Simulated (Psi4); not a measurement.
**[SiPH4]− (SMILES [SiH2-]P): B3LYP/aug-cc-pVDZ (sweep point 4)**

Aim: the vertical ionisation energy of [SiPH4]− at B3LYP/aug-cc-pVDZ (sweep point 4), from 2 runs. 

The results are computed with Psi4 1.11.

### Step 1. The molecule

The species is [SiPH4]− (6 atoms), meant as a singlet with charge -1. SMILES: `[SiH2-]P`. The coordinates come from a GFN2-xTB relaxation. This is one conformer, not always the lowest.

Bond lengths: Si1–P2 2.225 Å, Si1–H3 1.503 Å, Si1–H4 1.503 Å, P2–H5 1.375 Å, P2–H6 1.375 Å. Angles: Si1–P2–H5 94.0°, Si1–P2–H6 94.1°, P2–Si1–H3 96.4°, P2–Si1–H4 96.5°, H5–P2–H6 91.3°, H3–Si1–H4 96.7°.

### Step 2. The energy at B3LYP/aug-cc-pVDZ (sweep point 4)

Contents of h4psi.in:

```
memory 1600 mb

molecule m {
  -1 1
  Si     0.357650    -1.019850    -0.132620
  P     -0.355230     1.071380     0.132600
  H     -0.387090    -1.600590     1.036860
  H     -0.642080    -1.408110    -1.185860
  H      0.407400     1.565440    -0.899820
  H      0.619350     1.391730     1.048840
  symmetry c1
}

set basis aug-cc-pVDZ
set puream true
set scf_type pk
set dft_radial_points 99
set dft_spherical_points 590

energy_value, wavefunction = energy("b3lyp", return_wfn=True)
print_variables()
```

Launch:

```
$ psi4 -n 1 h4psi.in h4psi.out
```

h4psi.out:

```text
[...]
  Running in c1 symmetry.
[...]
  Nuclear repulsion =   83.574544087149334
[...]
  Multiplicity = 1
[...]
  Nalpha       = 17
  Nbeta        = 17
[...]
    Number of basis functions: 90
[...]
   @RKS iter   1:  -633.09624535009095   -1.91232e-01   5.03682e-03 ADIIS/DIIS
[...]
   @RKS iter   9:  -633.28710720411470   -1.56200e-08   2.54822e-07 DIIS
[...]
    Orbital Energies [Eh]
    ---------------------
    Doubly Occupied:
       1A    -76.886983     2A    -65.903449     3A     -6.360176
       4A     -5.049694     5A     -4.522694     6A     -4.520653
       7A     -4.517798     8A     -3.409228     9A     -3.408080
      10A     -3.405328    11A     -0.468480    12A     -0.297008
      13A     -0.218060    14A     -0.131281    15A     -0.124332
      16A     -0.094972    17A      0.009210
[...]
  @RKS Final Energy:  -633.28710720411470
   => Energetics <=
    Nuclear Repulsion Energy =             83.5745440871493344
    One-Electron Energy =               -1048.7783101868035374
    Two-Electron Energy =                 368.8780732870125689
    DFT Exchange-Correlation Energy =     -36.9614143914730420
    Empirical Dispersion Energy =           0.0000000000000000
    VV10 Nonlocal Energy =                  0.0000000000000000
    Total Energy =                       -633.2871072041145908
[...]
 Multipole Moments:
 ------------------------------------------------------------------------------------
     Multipole            Electronic (a.u.)      Nuclear  (a.u.)        Total (a.u.)
 ------------------------------------------------------------------------------------
 L = 1.  Multiply by 2.5417464519 to convert [e a0] to [Debye]
 Dipole X            :         -0.6823313            0.3776105           -0.3047208
 Dipole Y            :          2.3990670           -1.2645816            1.1344854
 Dipole Z            :          0.2783459           -0.1428416            0.1355042
 Magnitude           :                                                    1.1824860
[...]
```

Wall time 17 s (1 thread of Intel Xeon Platinum 8488C (Sapphire Rapids), shared host); peak memory 0.87 GiB.

### Step 3. Doublet neutral SiPH4 at the same level

Contents of job.inp:

```
memory 1600 mb

molecule m {
  0 2
  Si     0.357650    -1.019850    -0.132620
  P     -0.355230     1.071380     0.132600
  H     -0.387090    -1.600590     1.036860
  H     -0.642080    -1.408110    -1.185860
  H      0.407400     1.565440    -0.899820
  H      0.619350     1.391730     1.048840
  symmetry c1
}

set globals {
  reference uks
  puream true
  scf_type pk
  dft_radial_points 99
  dft_spherical_points 590
  maxiter 150
}

energy_value, wavefunction = energy('b3lyp/aug-cc-pVDZ', return_wfn=True)
```

Launch:

```
$ psi4 -i job.inp -o job.out -n 1
```

job.out:

```text
[...]
  Running in c1 symmetry.
[...]
  Nuclear repulsion =   83.574544087149334
[...]
  Multiplicity = 2
[...]
  Nalpha       = 17
  Nbeta        = 16
[...]
    Number of basis functions: 90
[...]
   @UKS iter   1:  -633.13853949300221   -2.33526e-01   3.61766e-03 DIIS/ADIIS
[...]
   @UKS iter   8:  -633.22422203427459   -1.34624e-07   9.10233e-07 DIIS
[...]
   @S^2 Observed:                7.538494992E-01
[...]
    Orbital Energies [Eh]
    ---------------------
    Alpha Occupied:
       1A    -77.088925     2A    -66.151982     3A     -6.561591
       4A     -5.296954     5A     -4.722967     6A     -4.722323
       7A     -4.720738     8A     -3.658417     9A     -3.654012
      10A     -3.653631    11A     -0.666989    12A     -0.517377
      13A     -0.406849    14A     -0.334148    15A     -0.331432
      16A     -0.306167    17A     -0.234880
    Alpha Virtual:
      18A     -0.018989    19A     -0.008297    20A      0.001691
      21A      0.023097    22A      0.025344    23A      0.028720
      24A      0.030836    25A      0.037645    26A      0.051920
[...]
  @UKS Final Energy:  -633.22422203427459
   => Energetics <=
    Nuclear Repulsion Energy =             83.5745440871493344
    One-Electron Energy =               -1041.6608784367772387
    Two-Electron Energy =                 361.6438625734038510
    DFT Exchange-Correlation Energy =     -36.7817502580505078
    Empirical Dispersion Energy =           0.0000000000000000
    VV10 Nonlocal Energy =                  0.0000000000000000
    Total Energy =                       -633.2242220342744758
[...]
 Multipole Moments:
 ------------------------------------------------------------------------------------
     Multipole            Electronic (a.u.)      Nuclear  (a.u.)        Total (a.u.)
 ------------------------------------------------------------------------------------
 L = 1.  Multiply by 2.5417464519 to convert [e a0] to [Debye]
 Dipole X            :         -0.0018500            0.3776105            0.3757605
 Dipole Y            :          1.3886416           -1.2645816            0.1240600
 Dipole Z            :          0.1113328           -0.1428416           -0.0315088
 Magnitude           :                                                    0.3969631
[...]
```

It took 20 s on 1 thread of Intel Xeon Platinum 8488C (Sapphire Rapids), shared host; peak memory 0.86 GiB.

### Step 4. What came out

Level: B3LYP/aug-cc-pVDZ (sweep point 4).

| quantity | value |
| --- | --- |
| singlet [SiPH4]−: total energy | -633.28711 Eh |
| singlet [SiPH4]−: HOMO energy | 0.25 eV |
| singlet [SiPH4]−: LUMO energy | 3.02 eV |
| singlet [SiPH4]−: HOMO–LUMO gap (to an unbound level, set by the basis) | 2.77 eV |
| doublet neutral SiPH4: total energy | -633.22422 Eh |
| doublet neutral SiPH4: dipole moment | 1.01 D |
| doublet neutral SiPH4: HOMO energy (highest over α and β) | -6.39 eV |
| doublet neutral SiPH4: LUMO energy (lowest over α and β) | -3.73 eV |
| doublet neutral SiPH4: ⟨S²⟩ | 0.754 |
| vertical detachment energy (to the doublet neutral) | 1.711 eV |

Removing an electron at fixed nuclei costs 1.71 eV (39 kcal/mol). The HOMO (singlet [SiPH4]−) lies at positive energy, 0.25 eV; only total energies tell whether the electron is bound.
